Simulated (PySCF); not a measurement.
# Polarisability of `C=CCC#[O+]`

Compound: C₄H₅O (charge +1).
Structure used (PBE0-D3(BJ)/def2-SVP), in Å, numbered top down from 1:
```
atom  x, y, z in Å
C1    -0.9752   -0.0754   -1.5562
C2    -0.2937   -0.5095   -0.4971
C3     1.0996    0.0095   -0.1622
C4     0.9587    1.0198    0.8427
O5     0.7732    1.8050    1.6173
H6    -0.5893    0.6862   -2.2415
H7    -1.9576   -0.4981   -1.7849
H8    -0.6872   -1.2727    0.1804
H9     1.6135    0.4917   -1.0172
H10    1.7821   -0.7621    0.2464
```

Level: PBE0/def2-SVPD (PySCF), static field, nuclei fixed, core orbitals frozen in the response. The polarisability tensor in these axes (au):

```
x   44.78  3.00 10.82
y    3.00 41.83  6.53
z   10.82  6.53 52.08
```

Q: Diagonalise the tensor; give its mean and Δα, where Δα² is half the sum of the squared differences of the eigenvalues.

A: Principal values 36.43, 39.97 and 62.29 au; mean 46.23 au = 6.85 Å³ = 7.62 × 10⁻⁴⁰ C²·m²/J; Δα = 24.29 au (53 % of the mean).

Q: What are the principal values of the traceless quadrupole moment, Θ = ½Σq(3rr − r²1), about the centre of nuclear charge?

A: -5.35, -2.64, 7.99 D·Å. The values depend on the origin, since the species is charged. The electronic extent ⟨r²⟩ about the same centre is 448 bohr², a root-mean-square distance of 1.87 Å for the 36 electrons.

Q: Rayleigh depolarisation ratio (linearly polarised light, static tensor)?

A: ρ = 3Δα²/(45ᾱ² + 4Δα²) = 1769.4/(96177 + 2359.2) = 0.018.

Q: Along which axes do the principal values lie, and how far do the nuclei extend along each?

A: Largest value along (0.54, 0.33, 0.78), where the nuclei span 4.87 Å; middle along (-0.50, 0.86, -0.02), 2.70 Å; least along (0.68, 0.38, -0.63), 2.99 Å. The strongest response lies along the longest span, while the other two are in reverse order.

Q: Form Σ f/ω² (atomic units) for the 10 lowest TDDFT singlets, given as eV and f, and set it beside the mean polarisability, which is this sum over all singlets: 4.30, 0.0068; 4.48, 0.0589; 6.53, 0.0210; 6.65, 0.0254; 7.52, 0.0085; 7.60, 0.0042; 7.94, 0.3070; 8.05, 0.0557; 8.60, 0.0428; 8.79, 0.0025.

A: They add up to 8.10 au, 17.5 % of the 46.23 au; the largest single term is 3.61 au, from the state at 7.94 eV. Terms in order: 0.27, 2.18, 0.37, 0.42, 0.11, 0.05, 3.61, 0.64, 0.43, 0.02 au. Higher excitations give the rest. The strengths listed sum to 0.533.

One conformer (not necessarily the lowest) at the PBE0-D3(BJ)/def2-SVP geometry, without solvent, vibrations or thermal averaging.

The run behind these numbers computed excited states and ΔSCF ions as well. Time: 51 s wall. Hardware: an Arm Neoverse N1 with one thread (shared host).
